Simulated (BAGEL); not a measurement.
**CHF3O (SMILES OC(F)(F)F): HF/6-311+G(d,p) (density fitting with qzvpp-jkfit)**

What is the vertical electron affinity of CHF3O at HF/6-311+G** (density fitting with qzvpp-jkfit)? 

The calculation is run with BAGEL 1.2.2.

2 further runs of the same task are left out: 2 set aside as unsound or not needed.

### 1 The structure to begin with

CHF3O has 6 atoms, charge 0, and is taken as a singlet. SMILES: `OC(F)(F)F`. The coordinates come from a PBE0-D4/def2-TZVP relaxation.

Bond lengths: O1–C2 1.341 Å, C2–F3 1.340 Å, C2–F4 1.319 Å, C2–F5 1.340 Å, O1–H6 0.964 Å. Angles: O1–C2–F3 112.3°, O1–C2–F4 108.5°, O1–C2–F5 112.3°, F3–C2–F4 108.6°, F3–C2–F5 106.5°, F4–C2–F5 108.6°, C2–O1–H6 109.1°.

### 2 The energy at HF/6-311+G(d,p) (density fitting with qzvpp-jkfit)

File calc.json:

```json
{ "bagel" : [

{
  "title" : "molecule",
  "basis" : "6-311+gss.json",
  "df_basis" : "qzvpp-jkfit",
  "angstrom" : true,
  "geometry" : [
    { "atom" : "O", "xyz" : [   -0.272600,    0.227700,    1.031400 ] },
    { "atom" : "C", "xyz" : [    0.125200,   -0.213300,   -0.170600 ] },
    { "atom" : "F", "xyz" : [   -0.888500,   -0.292300,   -1.043300 ] },
    { "atom" : "F", "xyz" : [    0.648600,   -1.415600,   -0.023800 ] },
    { "atom" : "F", "xyz" : [    1.044300,    0.587700,   -0.726600 ] },
    { "atom" : "H", "xyz" : [   -0.657000,    1.105900,    0.933000 ] }
  ]
},
{ "title" : "hf" },
{ "title" : "print", "file" : "orbitals.molden", "orbitals" : true }

]}
```

The basis set 6-311+G** is read from a file made from the Basis Set Exchange's data (not shown).

The run is started by

```
$ BAGEL_NUM_THREADS=1 BAGEL calc.json > calc.out
```

Standard output:

```text
* using 1 threads per process

  ===============================================================
  ===============================================================

  *** Geometry ***

  { "atom" : "O", "xyz" : [     -0.515139,      0.430291,      1.949064 ] },
  { "atom" : "C", "xyz" : [      0.236594,     -0.403079,     -0.322387 ] },
  { "atom" : "F", "xyz" : [     -1.679022,     -0.552367,     -1.971551 ] },
  { "atom" : "F", "xyz" : [      1.225676,     -2.675096,     -0.044975 ] },
  { "atom" : "F", "xyz" : [      1.973441,      1.110592,     -1.373075 ] },
  { "atom" : "H", "xyz" : [     -1.241550,      2.089848,      1.763114 ] },

  Number of auxiliary basis functions:      401

  Since a DF basis is specified, we compute 2- and 3-index integrals:
    o Being stored without compression. Storage requirement is 0.043 GB

  Number of basis functions:      116
  Number of electrons      :       42

    * METHOD: MOLECULE                             0.20

  *** RHF ***

  === Nuclear Repulsion ===
   206.3720189664

      * DIIS with orbital gradients will be used.

  === RHF iteration (6-311+gss.json) ===
      0       -411.35819821          0.03214103           0.07
      1       -411.63848455          0.02074764           0.07
      2       -411.77063223          0.00159639           0.07
      3       -411.77229751          0.00052110           0.07
      4       -411.77243582          0.00011290           0.07
      5       -411.77244577          0.00005238           0.07
      6       -411.77244699          0.00001640           0.07
      7       -411.77244715          0.00000261           0.07
      8       -411.77244716          0.00000117           0.07
      9       -411.77244716          0.00000034           0.07
     10       -411.77244716          0.00000010           0.07
     11       -411.77244716          0.00000004           0.07
     12       -411.77244716          0.00000002           0.07
     13       -411.77244716          0.00000000           0.07
    * SCF iteration converged.

    * Permanent dipole moment:
           (    0.378039,    -0.742426,    -0.240765) a.u.

    * METHOD: HF                                   1.08

    * METHOD: PRINT                                0.03

  ===============================================================
```

Run time: 1.5 s. Hardware: 1 thread of Arm Neoverse V1, shared host; peak memory 0.13 GiB.

### 3 The doublet anion, same level

File input.json:

```json
{ "bagel": [

{
  "title": "molecule",
  "basis": "6-311+gss.json",
  "df_basis": "qzvpp-jkfit",
  "angstrom": true,
  "geometry": [
    { "atom": "O", "xyz": [      -0.272600,       0.227700,       1.031400 ] },
    { "atom": "C", "xyz": [       0.125200,      -0.213300,      -0.170600 ] },
    { "atom": "F", "xyz": [      -0.888500,      -0.292300,      -1.043300 ] },
    { "atom": "F", "xyz": [       0.648600,      -1.415600,      -0.023800 ] },
    { "atom": "F", "xyz": [       1.044300,       0.587700,      -0.726600 ] },
    { "atom": "H", "xyz": [      -0.657000,       1.105900,       0.933000 ] }
  ]
},

{ "title": "uhf", "charge": -1, "nopen": 1 },

{ "title": "print", "file": "orbitals.molden", "orbitals": true }

]}
```

The basis set 6-311+G** is read from a file made from the Basis Set Exchange's data (not shown).

The run is started by

```
$ BAGEL_NUM_THREADS=1 BAGEL input.json > input.out
```

Standard output:

```text
* using 1 threads per process

  ===============================================================
  ===============================================================

  *** Geometry ***

  { "atom" : "O", "xyz" : [     -0.515139,      0.430291,      1.949064 ] },
  { "atom" : "C", "xyz" : [      0.236594,     -0.403079,     -0.322387 ] },
  { "atom" : "F", "xyz" : [     -1.679022,     -0.552367,     -1.971551 ] },
  { "atom" : "F", "xyz" : [      1.225676,     -2.675096,     -0.044975 ] },
  { "atom" : "F", "xyz" : [      1.973441,      1.110592,     -1.373075 ] },
  { "atom" : "H", "xyz" : [     -1.241550,      2.089848,      1.763114 ] },

  Number of auxiliary basis functions:      401

  Since a DF basis is specified, we compute 2- and 3-index integrals:
    o Being stored without compression. Storage requirement is 0.043 GB

  Number of basis functions:      116
  Number of electrons      :       42

    * METHOD: MOLECULE                             0.20

  *** Open-shell HF ***

  === Nuclear Repulsion ===
   206.3720189664

      * DIIS with orbital gradients will be used.

  === UHF iteration (6-311+gss.json) ===
      0       -411.04316132          0.06758937           0.14
      1       -411.48813702          0.04833667           0.13
      2       -411.64531845          0.02645047           0.14
      3       -411.70776676          0.00202923           0.13
      4       -411.70994832          0.00082558           0.14
      5       -411.71050417          0.00018703           0.14
      6       -411.71063511          0.00009630           0.14
      7       -411.71068468          0.00007235           0.14
      8       -411.71070936          0.00003263           0.14
      9       -411.71071421          0.00001360           0.14
     10       -411.71071457          0.00000576           0.14
     11       -411.71071463          0.00000234           0.14
     12       -411.71071467          0.00000077           0.14
     13       -411.71071467          0.00000034           0.14
     14       -411.71071467          0.00000022           0.14
     15       -411.71071467          0.00000009           0.13
     16       -411.71071467          0.00000005           0.14
     17       -411.71071467          0.00000002           0.14
     18       -411.71071467          0.00000001           0.13
     19       -411.71071467          0.00000001           0.13
    * SCF iteration converged.

    * S^2 (UHF) is 0.7504

    * Permanent dipole moment:
           (   -1.129798,     2.192463,     0.796849) a.u.

    * METHOD: UHF                                  2.87

    * METHOD: PRINT                                0.03

  ===============================================================
```

Wall time 3.3 s (1 thread of Arm Neoverse V1, shared host); peak memory 0.13 GiB.

### 4 Results

Level: HF/6-311+G** (density fitting with qzvpp-jkfit).

| quantity | value |
| --- | --- |
| singlet CHF3O: total energy | -411.77245 Eh |
| singlet CHF3O: dipole moment | 2.20 D |
| singlet CHF3O: HOMO energy | -15.76 eV |
| singlet CHF3O: LUMO energy | 1.78 eV |
| singlet CHF3O: HOMO–LUMO gap | 17.55 eV |
| doublet anion: total energy | -411.71071 Eh |
| doublet anion: ⟨S²⟩ | 0.750 |
| vertical electron affinity (to the doublet anion) | -1.680 eV |

In words: The anion lies 1.68 eV (39 kcal/mol) above the neutral: the electron isn't bound at this level, and such a value depends on the basis. Hartree–Fock misses the correlation that binds many anions.
